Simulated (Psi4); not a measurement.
# N2H3 (SMILES [NH]N) at USVWN5/def2-TZVP

Aim: the vertical ionisation energy of N2H3 at USVWN5/def2-TZVP, from 2 runs. 

The calculation is run with Psi4 1.11.

### 1 Starting point

N2H3: 5 atoms, total charge 0, spin state doublet. SMILES: `[NH]N`. Geometry: relaxed at PBE0-D4/def2-TZVP. This is one conformer, not always the lowest.

Bond lengths: N1–N2 1.338 Å, N1–H3 1.021 Å, N2–H4 1.008 Å, N2–H5 1.012 Å. Angles: N1–N2–H4 113.9°, N1–N2–H5 120.9°, N2–N1–H3 106.1°, H4–N2–H5 114.6°.

### 2 A single-point energy at USVWN5/def2-TZVP

Input file input.in:

```
memory 2200 mb

molecule mol {
  0 2
  N
  N 1 1.33797
  H 1 1.021299 2 106.08223
  H 2 1.007527 1 113.89412 3 -167.93368
  H 2 1.0117 4 114.61469 1 -145.08413
  symmetry c1
  no_reorient
  no_com
}

set basis def2-TZVP
set reference uks
set puream true
set e_convergence 1e-09
set d_convergence 1e-08
set scf_type pk
set dft_radial_points 99
set dft_spherical_points 590
set maxiter 100

e, wfn = energy("scf", dft_functional={"name": "SVWN5", "x_functionals": {"LDA_X": {}}, "c_functionals": {"LDA_C_VWN": {}}}, return_wfn=True)
print_variables()
```

Run with:

```console
$ psi4 input.in input.out -n 1
```

input.out:

```text
[...]
  Running in c1 symmetry.
[...]
  Nuclear repulsion =   36.727991347160405
[...]
  Multiplicity = 2
[...]
  Nalpha       = 9
  Nbeta        = 8
[...]
    Number of basis functions: 80
[...]
   @UKS iter   1:  -110.07718361205166   -4.83712e-02   1.01832e-02 ADIIS/DIIS
[...]
   @UKS iter  13:  -110.36635389548778   -4.68958e-13   3.41659e-09 DIIS
[...]
   @S^2 Observed:                7.517927171E-01
[...]
    Orbital Energies [Eh]
    ---------------------
    Alpha Occupied:
       1A    -13.910790     2A    -13.863552     3A     -0.904595
       4A     -0.667019     5A     -0.509824     6A     -0.432842
       7A     -0.343640     8A     -0.247387     9A     -0.139124
    Alpha Virtual:
      10A     -0.002478    11A      0.038687    12A      0.072874
      13A      0.190661    14A      0.259701    15A      0.279965
      16A      0.316578    17A      0.326594    18A      0.363092
      19A      0.367884    20A      0.397642    21A      0.423331
      22A      0.452931    23A      0.486247    24A      0.528019
      25A      0.781348    26A      0.885874    27A      0.959626
[...]
  @UKS Final Energy:  -110.36635389548778
   => Energetics <=
    Nuclear Repulsion Energy =             36.7279913471604047
    One-Electron Energy =                -222.8966227793723647
    Two-Electron Energy =                  89.7436468795151256
    DFT Exchange-Correlation Energy =     -13.9413693427909546
    Empirical Dispersion Energy =           0.0000000000000000
    VV10 Nonlocal Energy =                  0.0000000000000000
    Total Energy =                       -110.3663538954877765
[...]
 Multipole Moments:
 ------------------------------------------------------------------------------------
     Multipole            Electronic (a.u.)      Nuclear  (a.u.)        Total (a.u.)
 ------------------------------------------------------------------------------------
 L = 1.  Multiply by 2.5417464519 to convert [e a0] to [Debye]
 Dipole X            :         -0.1242614            0.4764617            0.3522003
 Dipole Y            :         -0.2152227            0.7329534            0.5177307
 Dipole Z            :         -0.2048475            1.1112479            0.9064004
 Magnitude           :                                                    1.1016586
[...]
```

Run time: 22 s. Hardware: 1 thread of Intel Xeon at 2.50GHz (Skylake/Cascade Lake), shared host; peak memory 0.46 GiB.

### 3 The singlet cation: energy and gradient at SVWN5/def2-TZVP

Input file calc.in:

```
memory 2200 MB

molecule system {
  1 1
  N     -0.35451262    -1.54589046     0.85801125
  N     -0.24313216     0.44523837    -0.69626959
  H      1.43588950    -1.79797992     1.53307811
  H     -1.94821315     1.11928478    -1.20948141
  H      1.10994954     1.77932832    -0.48533836
  units bohr
  symmetry c1
  no_reorient
  no_com
}

set {
  basis def2-TZVP
  puream true
  e_convergence 1e-09
  d_convergence 1e-08
  scf_type pk
  dft_radial_points 99
  dft_spherical_points 590
}

e, wfn = gradient("scf", dft_functional={"name": "SVWN5", "x_functionals": {"LDA_X": {}}, "c_functionals": {"LDA_C_VWN": {}}}, return_wfn=True)
oeprop(wfn, "MAYER_INDICES", "WIBERG_LOWDIN_INDICES", "QUADRUPOLE", title="SCF")
print_variables()
```

Run with:

```console
$ psi4 calc.in calc.out -n 1
```

calc.out:

```text
[...]
  Running in c1 symmetry.
[...]
  Nuclear repulsion =   36.727994691660108
[...]
  Multiplicity = 1
[...]
  Nalpha       = 8
  Nbeta        = 8
[...]
    Number of basis functions: 80
[...]
   @RKS iter   1:  -109.97565668544154    5.31560e-02   5.88321e-03 DIIS/ADIIS
[...]
   @RKS iter  11:  -110.06148099523402   -2.35900e-12   3.05452e-09 DIIS
[...]
    Orbital Energies [Eh]
    ---------------------
    Doubly Occupied:
       1A    -14.287911     2A    -14.265545     3A     -1.254633
       4A     -1.003445     5A     -0.840587     6A     -0.768867
       7A     -0.683982     8A     -0.578399
[...]
  @RKS Final Energy:  -110.06148099523402
   => Energetics <=
    Nuclear Repulsion Energy =             36.7279946916601077
    One-Electron Energy =                -216.9427327626721080
    Two-Electron Energy =                  83.7211154997608276
    DFT Exchange-Correlation Energy =     -13.5678584239828570
    Empirical Dispersion Energy =           0.0000000000000000
    VV10 Nonlocal Energy =                  0.0000000000000000
    Total Energy =                       -110.0614809952340210
[...]
  -Total Gradient:
     Atom            X                  Y                   Z
    ------   -----------------  -----------------  -----------------
       1        0.010184181155    -0.082602306100     0.087964508766
       2        0.013814331087     0.088214693091    -0.105003505758
       3       -0.019899533756     0.003026199771    -0.011519910196
       4        0.024518524593    -0.000037976750     0.018526147248
       5       -0.028617634550    -0.008600445842     0.010032687911
[...]
 Multipole Moments:
 ------------------------------------------------------------------------------------
     Multipole            Electronic (a.u.)      Nuclear  (a.u.)        Total (a.u.)
 ------------------------------------------------------------------------------------
 L = 1.  Multiply by 2.5417464519 to convert [e a0] to [Debye]
 Dipole X            :          3.8995006           -3.5858876            0.3136130
 Dipole Y            :          7.0806899           -6.6039314            0.4767585
 Dipole Z            :         -1.0486316            0.9704500           -0.0781816
 Magnitude           :                                                    0.5759897
 L = 2.  Multiply by 1.3450342976 to convert [e a0^2] to [Debye ang]
 Quadrupole XX       :        -14.2722293            8.3828482           -5.8893811
 Quadrupole XY       :         -1.7098864            0.2911602           -1.4187262
[...]
```

Run time: 18 s. Hardware: 1 thread of Intel Xeon at 2.50GHz (Skylake/Cascade Lake), shared host; peak memory 0.46 GiB.

### 4 Results

At USVWN5/def2-TZVP:

| quantity | value |
| --- | --- |
| doublet N2H3: total energy | -110.36635 Eh |
| doublet N2H3: dipole moment | 2.80 D |
| doublet N2H3: HOMO energy (highest over α and β) | -3.79 eV |
| doublet N2H3: LUMO energy (lowest over α and β) | -2.45 eV |
| doublet N2H3: ⟨S²⟩ | 0.752 |
| singlet cation: total energy | -110.06148 Eh |
| singlet cation: HOMO energy | -15.74 eV |
| singlet cation: LUMO energy | -12.91 eV |
| singlet cation: HOMO–LUMO gap | 2.83 eV |
| singlet cation: largest force on an atom | 7.088 eV/Å |
| vertical ionisation energy (to the singlet cation) | 8.296 eV |

In words: Removing an electron at fixed nuclei costs 8.30 eV (800 kJ/mol). Only the singlet of the ionised species was computed; a triplet could lie lower.
